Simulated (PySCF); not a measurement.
**BH3F− (SMILES [H][B-]([H])([H])F) at wB97X-V/STO-6G**

Aim: the vertical singlet–triplet gap of BH3F− at wB97X-V/STO-6G, from 2 runs. 

Program for the calculation: PySCF 2.14.0.

8 further runs of the same task are left out: 8 set aside as unsound or not needed.

## 1. The structure to begin with

The species is BH3F− (5 atoms), meant as a singlet with charge -1. SMILES: `[H][B-]([H])([H])F`. The coordinates come from a GFN2-xTB relaxation.

Bond lengths: B1–F2 1.447 Å, B1–H3 1.227 Å, B1–H4 1.228 Å, B1–H5 1.226 Å. Angles: F2–B1–H3 108.4°, F2–B1–H4 108.4°, F2–B1–H5 108.4°, H3–B1–H4 110.5°, H3–B1–H5 110.6°, H4–B1–H5 110.5°.

## 2. A single-point energy at wB97X-V/STO-6G

calc.py

```python
from pyscf import gto, dft

mol = gto.Mole()
mol.atom = '''
B   -0.000350   0.000360  -0.057130
F    0.012500  -0.020940   1.389230
H    1.160070   0.011720  -0.454270
H   -0.590550   1.012650  -0.424140
H   -0.581670  -1.003790  -0.453700
'''
mol.charge = -1
mol.max_memory = 1860
mol.basis = 'sto-6g'
mol.verbose = 3
mol.build()

myscf = dft.RKS(mol, xc='wb97x-v')
myscf.nlcgrids.level = 1
myscf.conv_tol = 1e-10
myscf.grids.level = 5
myscf.kernel()
if not myscf.converged:
    myscf = myscf.newton().run(myscf.mo_coeff, myscf.mo_occ)

energy = myscf.e_tot
print('E(%s) = %.9f' % ('WB97X-V', energy))
```

On the command line:

```bash
$ OMP_NUM_THREADS=1 python calc.py
```

Log:

```text
converged SCF energy = -125.815146474621
E(WB97X-V) = -125.815146475
```

Run time: 23 s. Hardware: 1 thread of Arm Neoverse N1, shared host; peak memory 0.17 GiB.

## 3. The triplet

start.xyz

```xyz
5
BFH3
B     -0.000350     0.000360    -0.057130
F      0.012500    -0.020940     1.389230
H      1.160070     0.011720    -0.454270
H     -0.590550     1.012650    -0.424140
H     -0.581670    -1.003790    -0.453700
```

run.py

```python
from pyscf import gto, dft

molecule = gto.Mole()
molecule.atom = 'start.xyz'
molecule.max_memory = 1860
molecule.spin = 2
molecule.verbose = 3
molecule.charge = -1
molecule.basis = 'sto-6g'
molecule.build()

mf = dft.UKS(molecule)
mf.xc = 'wb97x-v'
mf.grids.level = 5
mf.nlcgrids.level = 1
mf.conv_tol = 1e-10
mf.kernel()
if not mf.converged:
    mf = mf.newton().run(mf.mo_coeff, mf.mo_occ)

etot = mf.e_tot
print(f'total energy: {etot:.8f} hartree')
```

On the command line:

```bash
$ OMP_NUM_THREADS=1 python run.py
```

Log:

```text
WARN: HOMO 0.322746215879739 >= LUMO -0.306743697602758

WARN: HOMO 0.665781025003769 >= LUMO 0.432637719049203

WARN: HOMO 0.578058349230557 >= LUMO 0.329772956631634

WARN: HOMO 0.537706786335547 >= LUMO 0.345195200884128

WARN: HOMO 0.538257737207666 >= LUMO 0.341863997977244

WARN: HOMO 0.534598663379294 >= LUMO 0.337620018008456

WARN: HOMO 0.534054204504499 >= LUMO 0.338357518070577

WARN: HOMO 0.534050099190196 >= LUMO 0.338490636736708

WARN: HOMO 0.534160878920381 >= LUMO 0.338386939860042

WARN: HOMO 0.534109912125327 >= LUMO 0.338422460088064

WARN: HOMO 0.534145827687802 >= LUMO 0.338405881247079

WARN: HOMO 0.534131630732293 >= LUMO 0.338414260353273

WARN: HOMO 0.534130709362823 >= LUMO 0.338409716396159

WARN: HOMO 0.534132610481078 >= LUMO 0.338412237849136

WARN: HOMO 0.534131448091337 >= LUMO 0.338413068501111

WARN: HOMO 0.534134286135339 >= LUMO 0.338422165214186

WARN: HOMO 0.534133183064066 >= LUMO 0.338609421609957

WARN: HOMO 0.53413379567832 >= LUMO 0.338610526370621

WARN: HOMO 0.534135920114704 >= LUMO 0.338677851663284

WARN: HOMO 0.53413617192063 >= LUMO 0.338321587627985

WARN: HOMO 0.534139431890972 >= LUMO 0.339164853570328

WARN: HOMO 0.53413947624744 >= LUMO 0.338692225228706

WARN: HOMO 0.534138764116519 >= LUMO 0.33847146885942

WARN: HOMO 0.534139389729227 >= LUMO 0.338450227977061

WARN: HOMO 0.534138991710385 >= LUMO 0.3384461398585

converged SCF energy = -125.333438273974  <S^2> = 2.0014154  2S+1 = 3.0009434
total energy: -125.33343827 hartree
```

It took 62 s on 1 thread of Arm Neoverse N1, shared host; peak memory 0.18 GiB.

## 4. What came out

At wB97X-V/STO-6G:

```
                                                      quantity          value
                                         singlet: total energy  -125.81515 Eh
                                          singlet: HOMO energy        1.98 eV
                                          singlet: LUMO energy       22.96 eV
singlet: HOMO–LUMO gap (to an unbound level, set by the basis)       20.98 eV
                                         triplet: total energy  -125.33344 Eh
                   triplet: HOMO energy (highest over α and β)       14.53 eV
                                                 triplet: ⟨S²⟩          2.001
              vertical energy of the triplet above the singlet      13.108 eV
```

In words: At this shape the triplet lies 13.11 eV (1265 kJ/mol) above the singlet. For an anion a state so high probably lies above electron detachment. In a minimal basis such a difference can be off by several eV, whatever the method. Mulliken charges (singlet) run from -0.31 on F2 to -0.05 on B1. The HOMO (singlet) lies at positive energy, 1.98 eV; only total energies tell whether the electron is bound. The HOMO (triplet) lies at positive energy, 14.53 eV; only total energies tell whether the electron is bound.
